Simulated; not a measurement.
Species: C₆H₁₁ (charge 0, doublet). It need not be the lowest isomer of its formula. 
Geometry from a B3LYP-D3(BJ)/def2-TZVP optimisation:
```
C
H 1 1.0933
H 1 1.0933 2 106.70
C 1 1.5138 2 109.59 3 118.57
C 4 1.3837 1 119.20 2 32.20
H 5 1.0816 4 121.37 1 -2.43
H 5 1.0820 6 117.50 4 179.87
C 4 1.3838 5 121.59 6 179.46
H 8 1.0816 4 121.37 5 -179.45
H 8 1.0820 9 117.49 4 -179.88
C 1 1.5331 2 109.12 3 -117.77
H 11 1.0937 1 108.91 2 -179.57
H 11 1.0937 12 106.17 1 -117.12
C 11 1.5252 12 109.97 13 -118.92
H 14 1.0915 11 111.38 12 58.31
H 14 1.0928 15 107.76 11 -122.11
H 14 1.0928 15 107.76 16 -115.78
```
Charge 0, spin multiplicity 2.
Markedly spin-contaminated UHF reference, which strains HF, MP2 and, less, CCSD(T): [CH2]C(=C)CCC.

Quantity: enthalpy of formation at 298 K (from the atomisation energy, B3LYP-D3(BJ)/def2-TZVP harmonic zero-point and thermal terms from the program, and the atoms' enthalpies of formation in the G2/97 table; no spin-orbit terms, and no core term in the frozen-core levels), in kcal/mol. Cores are frozen in the correlated levels unless marked. Open shells are spin-unrestricted. Spin-orbit coupling is left out. Non-relativistic. The coupled-cluster limit lacks core correlation, which all-electron functionals hold. CBS(X,Y): correlation extrapolated as X^-3; Hartree-Fock from the larger set. The bracket is a focal-point correction in the basis named.

```
level                               program  enthalpy of formation at 298 K (kcal/mol)
---------------------------  --------------  -----------------------------------------
PBE-D4/def2-TZVPD           unnamed + dftd4                                      -11.3
PBE0-D4/def2-TZVPD          unnamed + dftd4                                        8.5
r2SCAN0/def2-TZVPD                  unnamed                                       33.5
CAM-B3LYP-D3(BJ)/def2-TZVPD  unnamed + dftd3                                       16.3
```

Question: Estimate the value at RI-MP2/CBS(cc-pVTZ,cc-pVQZ)+[CCSD(T)-MP2]/cc-pVTZ as computed with an electronic-structure code.

Answer: 26.5 kcal/mol
